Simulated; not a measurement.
# Nudged elastic band run: H6OSi

input.yaml

```yaml
crystal:
  periodic: [false, false, false]
  atoms:
    - { symbol: Si, position_ang: [0.358545, 0.021912, -0.144493] }
    - { symbol: H, position_ang: [0.322986, -0.235516, 1.337649] }
    - { symbol: H, position_ang: [1.807333, 0.014598, -0.562627] }
    - { symbol: H, position_ang: [-0.223557, 1.363058, -0.471861] }
    - { symbol: H, position_ang: [-0.339365, -1.082331, -0.883711] }
    - { symbol: O, position_ang: [-2.517464, -0.02115, 0.83896] }
    - { symbol: H, position_ang: [-2.466072, -0.989554, 0.944372] }
    - { symbol: H, position_ang: [-2.204607, 0.299286, 1.705512] }
basis:
  gaussian: { orbitals: def2-SVP }
hamiltonian:
  xc: pbe
neb:
  order_check: false
  images: 9
  f_tol: 0.05
  max_iterations: 60
  final_atoms:
    - { symbol: Si, position_ang: [-0.21389104, -0.0394446, -0.79948359] }
    - { symbol: H, position_ang: [-1.14435847, 0.33359604, 3.43410899] }
    - { symbol: H, position_ang: [1.10297351, -0.46955052, -0.20262095] }
    - { symbol: H, position_ang: [-0.16461381, 1.41863579, -1.1378534] }
    - { symbol: H, position_ang: [-0.43385929, -0.84226556, -2.05750334] }
    - { symbol: O, position_ang: [-1.49647618, -0.21211161, 0.28365892] }
    - { symbol: H, position_ang: [-1.67562071, -1.12304081, 0.57384357] }
    - { symbol: H, position_ang: [-1.23635501, 0.30448426, 2.6696508] }
  initial_path:
    images:
      - { positions_ang: [[0.358545, 0.021912, -0.144493], [0.322986, -0.235516, 1.337649], [1.807333, 0.014598, -0.562627], [-0.223557, 1.363058, -0.471861], [-0.339365, -1.082331, -0.883711], [-2.517464, -0.02115, 0.83896], [-2.466072, -0.989554, 0.944372], [-2.204607, 0.299286, 1.705512]] }
      - { positions_ang: [[0.28729418, 0.01961487, -0.11419983], [0.25460978, -0.18340717, 1.43347719], [1.72274871, 0.01851823, -0.54275935], [-0.3195227, 1.32720454, -0.47688957], [-0.40262817, -1.10555472, -0.80241385], [-2.39067344, -0.02138687, 0.79307296], [-2.45469173, -0.92513526, 0.76294131], [-1.95933762, 0.24044938, 1.71057214]] }
      - { positions_ang: [[0.21604336, 0.01731774, -0.08390665], [0.18623355, -0.13129834, 1.52930539], [1.63816442, 0.02243845, -0.52289169], [-0.41548841, 1.29135109, -0.48191814], [-0.46589135, -1.12877844, -0.7211167], [-2.26388287, -0.02162375, 0.74718591], [-2.44331146, -0.86071652, 0.58151061], [-1.71406824, 0.18161276, 1.71563227]] }
      - { positions_ang: [[0.14479253, 0.01502061, -0.05361348], [0.11785733, -0.07918952, 1.62513358], [1.55358014, 0.02635868, -0.50302404], [-0.51145411, 1.25549763, -0.48694671], [-0.52915452, -1.15200215, -0.63981955], [-2.13709231, -0.02186062, 0.70129887], [-2.4319312, -0.79629777, 0.40007992], [-1.46879886, 0.12277615, 1.72069241]] }
      - { positions_ang: [[0.07354171, 0.01272348, -0.0233203], [0.0494811, -0.02708069, 1.72096178], [1.46899585, 0.0302789, -0.48315639], [-0.60741982, 1.21964418, -0.49197528], [-0.5924177, -1.17522587, -0.5585224], [-2.01030174, -0.02209749, 0.65541182], [-2.42055093, -0.73187903, 0.21864922], [-1.22352948, 0.06393953, 1.72575255]] }
      - { positions_ang: [[0.00229089, 0.01042635, 0.00697287], [-0.01889512, 0.02502814, 1.81678997], [1.38441156, 0.03419913, -0.46328874], [-0.70338552, 1.18379072, -0.49700385], [-0.65568087, -1.19844959, -0.47722525], [-1.88351118, -0.02233437, 0.60952478], [-2.40917066, -0.66746029, 0.03721853], [-0.9782601, 0.00510291, 1.73081268]] }
      - { positions_ang: [[-0.0409455, 0.00045216, -0.15431842], [-0.24398779, 0.08674172, 2.14025378], [1.32812395, -0.0665508, -0.41115518], [-0.59563118, 1.23075974, -0.62517376], [-0.61131655, -1.12721278, -0.79328087], [-1.80610418, -0.06028982, 0.54435161], [-2.26246067, -0.75857639, 0.14454354], [-1.02987908, 0.06497918, 1.91858031]] }
      - { positions_ang: [[-0.08418188, -0.00952203, -0.31560971], [-0.46908046, 0.1484553, 2.46371758], [1.27183634, -0.16730073, -0.35902162], [-0.48787684, 1.27772875, -0.75334367], [-0.56695224, -1.05597598, -1.10933649], [-1.72869718, -0.09824527, 0.47917844], [-2.11575068, -0.8496925, 0.25186855], [-1.08149806, 0.12485545, 2.10634793]] }
      - { positions_ang: [[-0.12741827, -0.01949622, -0.476901], [-0.69417313, 0.21016888, 2.78718138], [1.21554873, -0.26805066, -0.30688806], [-0.3801225, 1.32469776, -0.88151358], [-0.52258792, -0.98473917, -1.42539211], [-1.65129018, -0.13620071, 0.41400526], [-1.96904069, -0.9408086, 0.35919356], [-1.13311704, 0.18473172, 2.29411555]] }
      - { positions_ang: [[-0.17065465, -0.02947041, -0.63819229], [-0.9192658, 0.27188246, 3.11064518], [1.15926112, -0.36880059, -0.2547545], [-0.27236815, 1.37166678, -1.00968349], [-0.4782236, -0.91350237, -1.74144773], [-1.57388318, -0.17415616, 0.34883209], [-1.8223307, -1.03192471, 0.46651856], [-1.18473603, 0.24460799, 2.48188318]] }
      - { positions_ang: [[-0.21389104, -0.0394446, -0.79948359], [-1.14435847, 0.33359604, 3.43410899], [1.10297351, -0.46955052, -0.20262095], [-0.16461381, 1.41863579, -1.1378534], [-0.43385929, -0.84226556, -2.05750334], [-1.49647618, -0.21211161, 0.28365892], [-1.67562071, -1.12304081, 0.57384357], [-1.23635501, 0.30448426, 2.6696508]] }
```

Launched with:

```bash
$ dft run input.yaml --threads 1 --pin off --max-ram 2048MiB --backend cpu --events-out ev --progress --plain --runs-dir out
```

Output, in part (warnings, iteration lines, the closing report on the highest movable image, with atoms numbered from 0):

```
NEB end point (image 0): max|allowed force component| = 1.012e-2 eV/Å (the criterion of neb.relax_end_points is 1.000e-2)
NEB end point (image 10): max|allowed force component| = 2.284e-2 eV/Å (the criterion of neb.relax_end_points is 1.000e-2)
NEB iter   1: max|band force component| = 8.696e0 eV/Å  barrier→ = 3.4382 eV  barrier← = 3.8588 eV  Δτ_max = 0.2000 Å  (255 SCF iters)
NEB iter   2: max|band force component| = 3.083e0 eV/Å  barrier→ = 2.2229 eV  barrier← = 2.6435 eV  Δτ_max = 0.2000 Å  (252 SCF iters)
NEB iter   3: max|band force component| = 6.907e0 eV/Å  barrier→ = 1.6822 eV  barrier← = 2.1029 eV  Δτ_max = 0.1011 Å  (250 SCF iters)
NEB iter   4: max|band force component| = 6.879e-1 eV/Å  barrier→ = 1.4442 eV  barrier← = 1.8648 eV  Δτ_max = 0.2000 Å  (227 SCF iters)
NEB iter   5: max|band force component| = 1.259e0 eV/Å  barrier→ = 1.6139 eV  barrier← = 2.0345 eV  Δτ_max = 0.1011 Å  (239 SCF iters)
NEB iter   6: max|band force component| = 9.081e-1 eV/Å  barrier→ = 1.6003 eV  barrier← = 2.0209 eV  Δτ_max = 0.1008 Å  (231 SCF iters)
NEB iter   7: max|band force component| = 7.806e-1 eV/Å  barrier→ = 1.4465 eV  barrier← = 1.8671 eV  Δτ_max = 0.1010 Å  (231 SCF iters)
NEB iter   8: max|band force component| = 9.305e-1 eV/Å  barrier→ = 1.2984 eV  barrier← = 1.7190 eV  CI = image 4  Δτ_max = 0.1012 Å  (227 SCF iters)
NEB iter   9: max|band force component| = 6.409e-1 eV/Å  barrier→ = 1.4907 eV  barrier← = 1.9113 eV  CI = image 4  Δτ_max = 0.1893 Å  (233 SCF iters)
NEB iter  10: max|band force component| = 5.051e-1 eV/Å  barrier→ = 1.5167 eV  barrier← = 1.9373 eV  CI = image 4  Δτ_max = 0.1516 Å  (231 SCF iters)
NEB iter  11: max|band force component| = 3.062e-1 eV/Å  barrier→ = 1.5301 eV  barrier← = 1.9507 eV  CI = image 4  Δτ_max = 0.0893 Å  (230 SCF iters)
NEB iter  12: max|band force component| = 2.224e-1 eV/Å  barrier→ = 1.5118 eV  barrier← = 1.9324 eV  CI = image 4  Δτ_max = 0.2000 Å  (221 SCF iters)
NEB iter  13: max|band force component| = 2.630e-1 eV/Å  barrier→ = 1.4630 eV  barrier← = 1.8836 eV  CI = image 4  Δτ_max = 0.1001 Å  (215 SCF iters)
NEB iter  14: max|band force component| = 2.876e-1 eV/Å  barrier→ = 1.4493 eV  barrier← = 1.8699 eV  CI = image 4  Δτ_max = 0.0501 Å  (226 SCF iters)
NEB iter  15: max|band force component| = 2.291e-1 eV/Å  barrier→ = 1.4368 eV  barrier← = 1.8574 eV  CI = image 4  Δτ_max = 0.0504 Å  (226 SCF iters)
NEB iter  16: max|band force component| = 2.203e-1 eV/Å  barrier→ = 1.4275 eV  barrier← = 1.8481 eV  CI = image 4  Δτ_max = 0.0503 Å  (228 SCF iters)
NEB iter  17: max|band force component| = 1.476e-1 eV/Å  barrier→ = 1.4188 eV  barrier← = 1.8394 eV  CI = image 4  Δτ_max = 0.0918 Å  (227 SCF iters)
NEB iter  18: max|band force component| = 1.330e-1 eV/Å  barrier→ = 1.4129 eV  barrier← = 1.8335 eV  CI = image 4  Δτ_max = 0.0603 Å  (226 SCF iters)
NEB iter  19: max|band force component| = 1.022e-1 eV/Å  barrier→ = 1.4107 eV  barrier← = 1.8314 eV  CI = image 4  Δτ_max = 0.0742 Å  (226 SCF iters)
NEB iter  20: max|band force component| = 9.452e-2 eV/Å  barrier→ = 1.4100 eV  barrier← = 1.8306 eV  CI = image 4  Δτ_max = 0.1001 Å  (229 SCF iters)
NEB iter  21: max|band force component| = 3.333e-1 eV/Å  barrier→ = 1.4095 eV  barrier← = 1.8301 eV  CI = image 4  Δτ_max = 0.0492 Å  (225 SCF iters)
NEB iter  22: max|band force component| = 5.475e-2 eV/Å  barrier→ = 1.4098 eV  barrier← = 1.8304 eV  CI = image 4  Δτ_max = 0.0312 Å  (225 SCF iters)
NEB iter  23: max|band force component| = 4.456e-2 eV/Å  barrier→ = 1.4088 eV  barrier← = 1.8294 eV  CI = image 4  Δτ_max = 0.0000 Å  (436 SCF iters)
Total energy: -10009.57700854 eV, -367.8451703289 hartree
Atom 0 at    -0.213066     0.071740    -0.130111 Å, force     0.004877     0.010387    -0.017890 eV/Å
Atom 1 at    -0.186186     0.682958     1.530724 Å, force     0.017173    -0.011988    -0.000571 eV/Å
Atom 2 at     1.079108    -0.645047     0.167858 Å, force    -0.002473     0.010062     0.012560 eV/Å
Atom 3 at    -0.043453     1.464241    -0.666783 Å, force     0.002476     0.001644    -0.000485 eV/Å
Atom 4 at    -0.744689    -0.711396    -1.328112 Å, force     0.004894    -0.002313    -0.003148 eV/Å
Atom 5 at    -1.869746    -0.334064     0.770756 Å, force    -0.017665    -0.044807     0.030673 eV/Å
Atom 6 at    -2.099581    -1.285479     0.854058 Å, force    -0.021538     0.003815    -0.018290 eV/Å
Atom 7 at    -1.184589     0.127350     1.565410 Å, force     0.012256     0.033200    -0.002849 eV/Å
Dipole moment:    -0.238320    -0.349061     0.198675 e Å
```

The run converged. A vibrational analysis at the climbing image gives one clearly imaginary mode, 1110i cm⁻¹: a first-order saddle point. The orbitals stay closed-shell, which can raise the energy where a bond breaks towards radicals; this wasn't checked here.

Final band (atoms are numbered from 1 in the order of the input):

```csv
image,path coordinate (Å),energy (eV),Si1–H2 (Å),O6–H8 (Å),Si1–O6 (Å)
0,0.00,0.00,1.50,0.98,3.04
1,0.75,0.05,1.50,0.98,3.18
2,1.49,0.18,1.51,0.98,3.09
3,2.24,0.72,1.54,0.99,2.51
4,2.98,1.41,1.77,1.15,1.93
5,3.58,0.44,2.14,1.63,1.75
6,4.18,-0.21,2.65,2.02,1.70
7,4.77,-0.38,3.23,2.36,1.69
8,5.37,-0.41,3.72,2.45,1.69
9,5.96,-0.42,4.07,2.45,1.69
10,6.56,-0.42,4.35,2.46,1.69
```

Run time: 2.6 min on 1 thread of Intel(R) Xeon(R) 6975P-C (Granite Rapids) (shared host), peak memory 0.12 GiB.
